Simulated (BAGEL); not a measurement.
# RI-MP2/6-31G(d) (density fitting with cc-pvqz-jkfit, spherical functions) run of C4H10S (2-methyl-2-propanethiol)

Aim: the energy change on altering one bond length of C4H10S (2-methyl-2-propanethiol) at RI-MP2/6-31G* (density fitting with cc-pvqz-jkfit, spherical functions), from 2 runs. 

The results are computed with BAGEL 1.2.2.

3 further runs of the same task are left out: 3 set aside as unsound or not needed. Runs told in other sessions of the task aren't counted.

## 1. The structure to begin with

The species is C4H10S (15 atoms), meant as a singlet with charge 0. SMILES: `CC(C)(C)S`. Geometry: relaxed at PBE0-D4/def2-TZVP. This is one conformer, not always the lowest.

Bond lengths: C1–C2 1.521 Å, C2–C3 1.524 Å, C2–C4 1.521 Å, C2–S5 1.836 Å, C1–H6 1.091 Å, C1–H7 1.093 Å, C1–H8 1.095 Å, C3–H9 1.092 Å, C3–H10 1.092 Å, C3–H11 1.093 Å, C4–H12 1.095 Å, C4–H13 1.091 Å, C4–H14 1.093 Å, S5–H15 1.343 Å. Some angles: C1–C2–C3 110.4°, C1–C2–C4 110.7°, C1–C2–S5 110.1°, C3–C2–C4 110.4°, C3–C2–S5 105.1°, C4–C2–S5 110.1°, C2–C1–H6 111.0°, C2–C1–H7 111.2°, C2–C1–H8 110.0°, C2–C3–H9 111.2°.

## 2. A single-point energy at RI-MP2/6-31G(d) (density fitting with cc-pvqz-jkfit, spherical functions)

File input.json:

```json
{ "bagel" : [

{
  "title" : "molecule",
  "basis" : "6-31gs.json",
  "df_basis" : "cc-pvqz-jkfit",
  "angstrom" : true,
  "geometry" : [
    { "atom" : "C", "xyz" : [      -1.294560,       0.271770,       0.558460 ] },
    { "atom" : "C", "xyz" : [       0.117550,       0.180400,      -0.000410 ] },
    { "atom" : "C", "xyz" : [       1.065180,      -0.394480,       1.045110 ] },
    { "atom" : "C", "xyz" : [       0.142770,      -0.669650,      -1.261950 ] },
    { "atom" : "S", "xyz" : [       0.763880,       1.861190,      -0.359340 ] },
    { "atom" : "H", "xyz" : [      -1.320920,       0.889740,       1.457310 ] },
    { "atom" : "H", "xyz" : [      -1.980960,       0.705210,      -0.172720 ] },
    { "atom" : "H", "xyz" : [      -1.662210,      -0.728010,       0.812930 ] },
    { "atom" : "H", "xyz" : [       1.069950,       0.214040,       1.952100 ] },
    { "atom" : "H", "xyz" : [       2.086870,      -0.453240,       0.663460 ] },
    { "atom" : "H", "xyz" : [       0.743520,      -1.404280,       1.314200 ] },
    { "atom" : "H", "xyz" : [      -0.201170,      -1.684750,      -1.036700 ] },
    { "atom" : "H", "xyz" : [       1.151250,      -0.729060,      -1.674200 ] },
    { "atom" : "H", "xyz" : [      -0.514930,      -0.255640,      -2.029860 ] },
    { "atom" : "H", "xyz" : [      -0.166220,       2.196760,      -1.268390 ] }
  ]
},

{
  "title" : "hf"
},

{
  "title" : "mp2",
  "ncore" : 9
}

]}
```

The basis set 6-31G* is read from a file made from the Basis Set Exchange's data (not shown).

Run with:

```console
$ BAGEL_NUM_THREADS=1 BAGEL input.json > input.out
```

Standard output:

```text
* using 1 threads per process

  ===============================================================
  ===============================================================

  *** Geometry ***

  { "atom" : "C", "xyz" : [     -2.446364,      0.513571,      1.055336 ] },
  { "atom" : "C", "xyz" : [      0.222137,      0.340907,     -0.000775 ] },
  { "atom" : "C", "xyz" : [      2.012898,     -0.745459,      1.974972 ] },
  { "atom" : "C", "xyz" : [      0.269796,     -1.265455,     -2.384740 ] },
  { "atom" : "S", "xyz" : [      1.443524,      3.517139,     -0.679054 ] },
  { "atom" : "H", "xyz" : [     -2.496177,      1.681365,      2.753917 ] },
  { "atom" : "H", "xyz" : [     -3.743472,      1.332654,     -0.326393 ] },
  { "atom" : "H", "xyz" : [     -3.141122,     -1.375740,      1.536215 ] },
  { "atom" : "H", "xyz" : [      2.021912,      0.404477,      3.688934 ] },
  { "atom" : "H", "xyz" : [      3.943613,     -0.856499,      1.253758 ] },
  { "atom" : "H", "xyz" : [      1.405049,     -2.653705,      2.483478 ] },
  { "atom" : "H", "xyz" : [     -0.380156,     -3.183716,     -1.959079 ] },
  { "atom" : "H", "xyz" : [      2.175547,     -1.377724,     -3.163779 ] },
  { "atom" : "H", "xyz" : [     -0.973077,     -0.483090,     -3.835879 ] },
  { "atom" : "H", "xyz" : [     -0.314110,      4.151275,     -2.396910 ] },

  Number of auxiliary basis functions:     1082

  Since a DF basis is specified, we compute 2- and 3-index integrals:
    o Being stored without compression. Storage requirement is 0.076 GB

  Number of basis functions:       94
  Number of electrons      :       50

    * METHOD: MOLECULE                             2.25

  *** RHF ***

  === Nuclear Repulsion ===
   245.9405914880

      * DIIS with orbital gradients will be used.

  === RHF iteration (6-31gs.json) ===
      0       -554.66402712          0.01313263           0.31
      1       -554.78765925          0.00422050           0.30
      2       -554.80122468          0.00157818           0.31
      3       -554.80302903          0.00030531           0.39
      4       -554.80309962          0.00006413           0.30
      5       -554.80310403          0.00001203           0.30
      6       -554.80310426          0.00000433           0.30
      7       -554.80310429          0.00000134           0.30
      8       -554.80310429          0.00000032           0.30
      9       -554.80310429          0.00000014           0.33
     10       -554.80310429          0.00000004           0.30
     11       -554.80310429          0.00000001           0.30
     12       -554.80310429          0.00000000           0.30
    * SCF iteration converged.

    * Permanent dipole moment:
           (    0.458216,     0.574624,     0.064927) a.u.

    * METHOD: HF                                   4.75

  *** RHF ***

  === Nuclear Repulsion ===
   245.9405914880

      * DIIS with orbital gradients will be used.

  === RHF iteration (6-31gs.json) ===
      0       -554.80310429          0.00000000           0.30
    * SCF iteration converged.

    * Permanent dipole moment:
           (    0.458216,     0.574624,     0.064927) a.u.

  === DF-MP2 calculation ===

    * freezing 9 orbitals
    * 3-index integral transformation done
    * assembly done

      MP2 correlation energy:   -0.6489600559      0.20

      MP2 total energy:       -555.4520643480

    * METHOD: MP2                                  0.85

  ===============================================================
```

It took 8.4 s on 1 thread of Intel Xeon Platinum 8259CL at 2.50GHz (Skylake/Cascade Lake), shared host; peak memory 0.28 GiB.

## 3. The distorted shape, same level

File input.json:

```json
{ "bagel" : [

{
  "title" : "molecule",
  "basis" : "6-31gs.json",
  "df_basis" : "cc-pvqz-jkfit",
  "angstrom" : true,
  "geometry" : [
    { "atom" : "C", "xyz" : [      -1.805367,       0.301148,       0.749271 ] },
    { "atom" : "C", "xyz" : [      -0.393257,       0.209778,       0.190401 ] },
    { "atom" : "C", "xyz" : [       0.554373,      -0.365102,       1.235921 ] },
    { "atom" : "C", "xyz" : [      -0.368037,      -0.640272,      -1.071139 ] },
    { "atom" : "S", "xyz" : [       0.253073,       1.890568,      -0.168529 ] },
    { "atom" : "H", "xyz" : [      -1.831727,       0.919118,       1.648121 ] },
    { "atom" : "H", "xyz" : [      -2.491767,       0.734588,       0.018091 ] },
    { "atom" : "H", "xyz" : [      -2.173017,      -0.698632,       1.003741 ] },
    { "atom" : "H", "xyz" : [       0.559143,       0.243418,       2.142911 ] },
    { "atom" : "H", "xyz" : [       2.086870,      -0.453240,       0.663460 ] },
    { "atom" : "H", "xyz" : [       0.232713,      -1.374902,       1.505011 ] },
    { "atom" : "H", "xyz" : [      -0.711977,      -1.655372,      -0.845889 ] },
    { "atom" : "H", "xyz" : [       0.640443,      -0.699682,      -1.483389 ] },
    { "atom" : "H", "xyz" : [      -1.025737,      -0.226262,      -1.839049 ] },
    { "atom" : "H", "xyz" : [      -0.677027,       2.226138,      -1.077579 ] }
  ]
},

{
  "title" : "hf"
},

{
  "title" : "mp2",
  "ncore" : 9
}

]}
```

The basis set 6-31G* is read from a file made from the Basis Set Exchange's data (not shown).

Run with:

```console
$ BAGEL_NUM_THREADS=1 BAGEL input.json > input.out
```

Standard output:

```text
* using 1 threads per process

  ===============================================================
  ===============================================================

  *** Geometry ***

  { "atom" : "C", "xyz" : [     -3.411649,      0.569087,      1.415917 ] },
  { "atom" : "C", "xyz" : [     -0.743148,      0.396423,      0.359806 ] },
  { "atom" : "C", "xyz" : [      1.047613,     -0.689943,      2.335552 ] },
  { "atom" : "C", "xyz" : [     -0.695489,     -1.209939,     -2.024159 ] },
  { "atom" : "S", "xyz" : [      0.478239,      3.572656,     -0.318474 ] },
  { "atom" : "H", "xyz" : [     -3.461462,      1.736881,      3.114497 ] },
  { "atom" : "H", "xyz" : [     -4.708757,      1.388170,      0.034187 ] },
  { "atom" : "H", "xyz" : [     -4.106407,     -1.320223,      1.896796 ] },
  { "atom" : "H", "xyz" : [      1.056627,      0.459993,      4.049515 ] },
  { "atom" : "H", "xyz" : [      3.943613,     -0.856499,      1.253758 ] },
  { "atom" : "H", "xyz" : [      0.439764,     -2.598188,      2.844059 ] },
  { "atom" : "H", "xyz" : [     -1.345442,     -3.128200,     -1.598499 ] },
  { "atom" : "H", "xyz" : [      1.210262,     -1.322207,     -2.803199 ] },
  { "atom" : "H", "xyz" : [     -1.938362,     -0.427573,     -3.475299 ] },
  { "atom" : "H", "xyz" : [     -1.279396,      4.206791,     -2.036329 ] },

  Number of auxiliary basis functions:     1082

  Since a DF basis is specified, we compute 2- and 3-index integrals:
    o Being stored without compression. Storage requirement is 0.076 GB

  Number of basis functions:       94
  Number of electrons      :       50

    * METHOD: MOLECULE                             2.79

  *** RHF ***

  === Nuclear Repulsion ===
   244.0745246152

      * DIIS with orbital gradients will be used.

  === RHF iteration (6-31gs.json) ===
      0       -554.57798299          0.01299878           0.31
      1       -554.69990284          0.00453036           0.30
      2       -554.71530154          0.00182255           0.31
      3       -554.71774165          0.00036076           0.31
      4       -554.71784978          0.00008200           0.30
      5       -554.71785970          0.00001995           0.30
      6       -554.71786044          0.00000757           0.31
      7       -554.71786054          0.00000221           0.30
      8       -554.71786055          0.00000068           0.34
      9       -554.71786055          0.00000029           0.31
     10       -554.71786055          0.00000011           0.30
     11       -554.71786055          0.00000004           0.30
     12       -554.71786055          0.00000002           0.31
     13       -554.71786055          0.00000000           0.30
    * SCF iteration converged.

    * Permanent dipole moment:
           (    0.736275,     0.526294,     0.011102) a.u.

    * METHOD: HF                                   4.96

  *** RHF ***

  === Nuclear Repulsion ===
   244.0745246152

      * DIIS with orbital gradients will be used.

  === RHF iteration (6-31gs.json) ===
      0       -554.71786055          0.00000000           0.30
    * SCF iteration converged.

    * Permanent dipole moment:
           (    0.736275,     0.526295,     0.011102) a.u.

  === DF-MP2 calculation ===

    * freezing 9 orbitals
    * 3-index integral transformation done
    * assembly done

      MP2 correlation energy:   -0.6569824912      0.21

      MP2 total energy:       -555.3748430421

    * METHOD: MP2                                  0.87

  ===============================================================
```

Run time: 9 s. Hardware: 1 thread of Intel Xeon Platinum 8259CL at 2.50GHz (Skylake/Cascade Lake), shared host; peak memory 0.27 GiB.

## 4. Summary of results

Level: RI-MP2/6-31G* (density fitting with cc-pvqz-jkfit, spherical functions), 9 core orbitals frozen.

| quantity | value |
| --- | --- |
| first shape: total energy | -555.45206 Eh |
| first shape: correlation energy (9 core orbitals frozen) | -649.0 mEh |
| distorted shape: total energy | -555.37484 Eh |
| distorted shape: correlation energy (9 core orbitals frozen) | -657.0 mEh |
| energy change with the C3–H10 bond stretched from 1.092 to 1.638 Å | 2.101 eV |

**Reading.** One bond (distorted shape) is far stretched, which a spin-restricted single reference describes badly; perturbation theory on it can break down and give far too much correlation. With the C3–H10 bond stretched from 1.092 to 1.638 Å the energy rises by 2.10 eV (48 kcal/mol). The first shape isn't relaxed at this level, so the change isn't measured from a minimum. A restricted reference can't describe the breaking bond well at this length.
